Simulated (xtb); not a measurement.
# singlet C4H9S+ at 3 levels

We compute a comparison of 3 runs (GFN2-xTB, GFN0-xTB, GFN1-xTB) of singlet C4H9S+. 

Program for the calculation: xtb 6.7.1.

5 further runs of the same task are left out: 5 set aside as unsound or not needed.

## (1) The system as given

C4H9S+ has 14 atoms, charge +1, and is taken as a singlet. As SMILES of the parent species, `C[CH]SCC`. The coordinates come from a GFN2-xTB relaxation. This is one conformer, not always the lowest. That shape belongs to the parent species and isn't relaxed for this state.

Bond lengths: C1–C2 1.484 Å, C2–S3 1.711 Å, S3–C4 1.839 Å, C4–C5 1.515 Å, C1–H6 1.096 Å, C1–H7 1.091 Å, C1–H8 1.087 Å, C2–H9 1.077 Å, C4–H10 1.089 Å, C4–H11 1.089 Å, C5–H12 1.087 Å, C5–H13 1.088 Å, C5–H14 1.088 Å. Some angles: C1–C2–S3 124.5°, C2–S3–C4 103.7°, S3–C4–C5 111.5°, C1–C2–H9 118.0°, S3–C2–H9 112.1°, C2–C1–H6 111.2°, C2–C1–H7 109.9°, C2–C1–H8 112.0°, S3–C4–H10 104.2°, S3–C4–H11 108.5°.

## (2) Energy and forces at GFN2-xTB (run 1)

coord reads:

```
$coord
     -0.395330705272      3.372310755701      1.348470768010  c
     -0.131184787572      0.983262297165      2.792316013531  c
      1.989598150312     -1.354593480654      2.093608676212  s
      1.623331432837     -1.803176668118     -1.333617520671  c
     -1.049062560825     -2.577832098386     -2.011726843232  c
      0.779682101759      4.873112346617      2.160240419366  h
     -2.350063408585      4.025626871507      1.425136956887  h
      0.139594068826      3.144655449467     -0.621587614173  h
     -0.632018902381      0.998663565081      4.764982217766  h
      2.978472934068     -3.281547209935     -1.795277612917  h
      2.186620996066     -0.065497907480     -2.282486802368  h
     -1.551578531885     -4.321614674407     -1.047928725150  h
     -1.204133486612     -2.874235641033     -4.040933653116  h
     -2.383927300738     -1.119171400048     -1.451196280145  h
$end
```

The run is started by

```
$ xtb coord --chrg 1 --gfn 2 --json --grad > coord.out 2> xtb.err
```

The log of the run:

```text
* xtb version 6.7.1
[...]
          :  # basis functions                  35          :
[...]
          :  # electrons                        30          :
[...]
          :  Hamiltonian                  GFN2-xTB          :
[...]
          :  net charge                          1          :
          :  unpaired electrons                  0          :
[...]
   *** convergence criteria satisfied after 12 iterations ***
[...]
         ::                     SUMMARY                     ::
         :::::::::::::::::::::::::::::::::::::::::::::::::::::
         :: total energy             -15.910111868657 Eh    ::
         :: gradient norm              0.068949894611 Eh/a0 ::
         :: HOMO-LUMO gap              1.991718232973 eV    ::
         ::.................................................::
         :: SCC energy               -16.118880070888 Eh    ::
         :: -> isotropic ES            0.092753477222 Eh    ::
         :: -> anisotropic ES         -0.009483603869 Eh    ::
         :: -> anisotropic XC          0.011999046320 Eh    ::
         :: -> dispersion             -0.007395099019 Eh    ::
         :: repulsion energy           0.208768202230 Eh    ::
         :: add. restraining           0.000000000000 Eh    ::
         :: total charge               1.000000000000 e     ::
         :::::::::::::::::::::::::::::::::::::::::::::::::::::
[...]
        15        2.0000           -0.6050952             -16.4655 (HOMO)
        16                         -0.5319009             -14.4738 (LUMO)
[...]
     #   Z          covCN         q      C6AA      α(0)
     1   6 c        3.768    -0.131    23.046     6.842
     2   6 c        2.878     0.020    27.551     8.605
     3  16 s        1.989     0.297   129.535    19.156
     4   6 c        3.792    -0.051    21.493     6.602
     5   6 c        3.779    -0.125    22.917     6.820
     6   1 h        0.924     0.161     1.320     1.797
     7   1 h        0.924     0.137     1.482     1.904
     8   1 h        0.925     0.105     1.740     2.063
     9   1 h        0.926     0.135     1.495     1.912
    10   1 h        0.925     0.106     1.728     2.055
    11   1 h        0.925     0.095     1.832     2.116
    12   1 h        0.925     0.079     1.986     2.204
    13   1 h        0.925     0.103     1.757     2.073
    14   1 h        0.925     0.067     2.117     2.275
[...]
molecular dipole:
                 x           y           z       tot (Debye)
 q only:        0.538       0.323       0.939
   full:        0.594       0.370       0.902       2.901
molecular quadrupole (traceless):
[...]
          | TOTAL ENERGY              -15.910111868657 Eh   |
          | GRADIENT NORM               0.068949894611 Eh/α |
          | HOMO-LUMO GAP               1.991718232973 eV   |
           -------------------------------------------------
[...]
```

Standard error:

```text
normal termination of xtb
```

It took 0.03 s on 1 thread of Intel Xeon 6975P-C (Granite Rapids), shared host.

## (3) Energy and gradient at GFN0-xTB (run 2)

struc.tmol reads:

```
$coord
     -0.395330705272      3.372310755701      1.348470768010  c
     -0.131184787572      0.983262297165      2.792316013531  c
      1.989598150312     -1.354593480654      2.093608676212  s
      1.623331432837     -1.803176668118     -1.333617520671  c
     -1.049062560825     -2.577832098386     -2.011726843232  c
      0.779682101759      4.873112346617      2.160240419366  h
     -2.350063408585      4.025626871507      1.425136956887  h
      0.139594068826      3.144655449467     -0.621587614173  h
     -0.632018902381      0.998663565081      4.764982217766  h
      2.978472934068     -3.281547209935     -1.795277612917  h
      2.186620996066     -0.065497907480     -2.282486802368  h
     -1.551578531885     -4.321614674407     -1.047928725150  h
     -1.204133486612     -2.874235641033     -4.040933653116  h
     -2.383927300738     -1.119171400048     -1.451196280145  h
$end
```

The run is started by

```
$ xtb struc.tmol --grad --json --chrg 1 --gfn 0 -P 1 > struc.out 2> xtb.err
```

The log of the run (excerpt; [...] marks lines left out):

```text
* xtb version 6.7.1
[...]
          :  # basis functions                  44          :
[...]
          :  # electrons                        30          :
[...]
 Zeroth order Hamiltonian       ...        0 min,  0.000 sec (  9.068%)
[...]
         ::                     SUMMARY                     ::
         :::::::::::::::::::::::::::::::::::::::::::::::::::::
         :: total energy             -14.986609930213 Eh    ::
         :: gradient norm              0.082529478958 Eh/a0 ::
         :: HOMO-LUMO gap              2.281588448177 eV    ::
         ::.................................................::
         :: H0 energy                -16.537834142434 Eh    ::
         :: repulsion energy           0.224455899495 Eh    ::
         :: electrostat energy         1.330199157164 Eh    ::
         :: -> Gsolv                   0.000000000000 Eh    ::
         ::    -> Gsasa                0.000000000000 Eh    ::
         ::    -> Gshift               0.000000000000 Eh    ::
         :: dispersion energy         -0.003430844439 Eh    ::
         :: short-range corr.          0.000000000000 Eh    ::
         :: add. restraining           0.000000000000 Eh    ::
         :: total charge               1.000000000000 e     ::
         :::::::::::::::::::::::::::::::::::::::::::::::::::::
[...]
        15        2.0000           -0.4212337             -11.4624 (HOMO)
        16                         -0.3373869              -9.1808 (LUMO)
[...]
          | TOTAL ENERGY              -14.986609930213 Eh   |
          | GRADIENT NORM               0.082529478958 Eh/α |
          | HOMO-LUMO GAP               2.281588448177 eV   |
           -------------------------------------------------
[...]
```

Standard error:

```text
normal termination of xtb
```

It took 0.034 s on 1 thread of Intel Xeon 6975P-C (Granite Rapids), shared host.

## (4) Energy and gradient at GFN1-xTB (run 3)

mol.coord reads:

```
$coord
     -0.395330705272      3.372310755701      1.348470768010  c
     -0.131184787572      0.983262297165      2.792316013531  c
      1.989598150312     -1.354593480654      2.093608676212  s
      1.623331432837     -1.803176668118     -1.333617520671  c
     -1.049062560825     -2.577832098386     -2.011726843232  c
      0.779682101759      4.873112346617      2.160240419366  h
     -2.350063408585      4.025626871507      1.425136956887  h
      0.139594068826      3.144655449467     -0.621587614173  h
     -0.632018902381      0.998663565081      4.764982217766  h
      2.978472934068     -3.281547209935     -1.795277612917  h
      2.186620996066     -0.065497907480     -2.282486802368  h
     -1.551578531885     -4.321614674407     -1.047928725150  h
     -1.204133486612     -2.874235641033     -4.040933653116  h
     -2.383927300738     -1.119171400048     -1.451196280145  h
$end
```

The run is started by

```
$ xtb --chrg 1 --gfn 1 --grad --parallel 1 -- mol.coord > out.txt
```

The log of the run:

```text
* xtb version 6.7.1
[...]
          :  # basis functions                  44          :
[...]
          :  # electrons                        30          :
[...]
          :  Hamiltonian                  GFN1-xTB          :
[...]
          :  net charge                          1          :
          :  unpaired electrons                  0          :
[...]
   *** convergence criteria satisfied after 12 iterations ***
[...]
         ::                     SUMMARY                     ::
         :::::::::::::::::::::::::::::::::::::::::::::::::::::
         :: total energy             -16.491009182554 Eh    ::
         :: gradient norm              0.073358962537 Eh/a0 ::
         :: HOMO-LUMO gap              2.212992124388 eV    ::
         ::.................................................::
         :: SCC energy               -16.689397491391 Eh    ::
         :: -> electrostatic           0.112243640517 Eh    ::
         :: repulsion energy           0.203640549675 Eh    ::
         :: dispersion energy         -0.005252240838 Eh    ::
         :: halogen bond corr.         0.000000000000 Eh    ::
         :: add. restraining           0.000000000000 Eh    ::
         :: total charge               1.000000000000 e     ::
         :::::::::::::::::::::::::::::::::::::::::::::::::::::
[...]
        15        2.0000           -0.6638234             -18.0636 (HOMO)
        16                         -0.5824974             -15.8506 (LUMO)
[...]
     #   Z sym  total        # sym  WBO       # sym  WBO       # sym  WBO
 ---------------------------------------------------------------------------
     1   6 c    3.979 --     2 c    1.126     8 h    0.975     7 h    0.936
                             6 h    0.888
     2   6 c    3.845 --     3 s    1.611     1 c    1.126     9 h    0.962
     3  16 s    2.674 --     2 c    1.611     4 c    0.908
     4   6 c    3.910 --     5 c    1.006    11 h    0.970    10 h    0.965
                             3 s    0.908
     5   6 c    3.982 --     4 c    1.006    14 h    0.986    12 h    0.982
                            13 h    0.962
     6   1 h    0.982 --     1 c    0.888
     7   1 h    0.988 --     1 c    0.936
     8   1 h    0.996 --     1 c    0.975
     9   1 h    0.992 --     2 c    0.962
    10   1 h    0.996 --     4 c    0.965
[...]
          | TOTAL ENERGY              -16.491009182554 Eh   |
          | GRADIENT NORM               0.073358962537 Eh/α |
          | HOMO-LUMO GAP               2.212992124388 eV   |
           -------------------------------------------------
[...]
```

Standard error:

```text
normal termination of xtb
```

Wall time 0.034 s (1 thread of Intel Xeon 6975P-C (Granite Rapids), shared host).

## (5) All runs side by side

| run | level | energy (Eh) | HOMO energy (eV) | LUMO energy (eV) | HOMO–LUMO gap (eV) | wall time |
| --- | --- | --- | --- | --- | --- | --- |
| 1 | GFN2-xTB | -15.910112 | -16.47 | -14.47 | 1.99 | 0.03 s |
| 2 | GFN0-xTB | -14.986610 | -11.46 | -9.18 | 2.28 | 0.034 s |
| 3 | GFN1-xTB | -16.491009 | -18.06 | -15.85 | 2.21 | 0.034 s |

## (6) Outcome

| quantity | value |
| --- | --- |
| run 3: total energy | -16.49101 Eh |
| run 3: HOMO energy | -18.06 eV |
| run 3: LUMO energy | -15.85 eV |
| run 3: HOMO–LUMO gap | 2.21 eV |
| run 3: dispersion energy | -13.79 kJ/mol |
| run 3: largest force on an atom | 2.608 eV/Å |

What this shows: The HOMO–LUMO gap runs from 1.99 eV (GFN2-xTB) to 2.28 eV (GFN0-xTB). Force-field and semi-empirical energies have zeros of their own, so their totals don't compare. All runs together took 0.098 s, the longest 0.034 s.
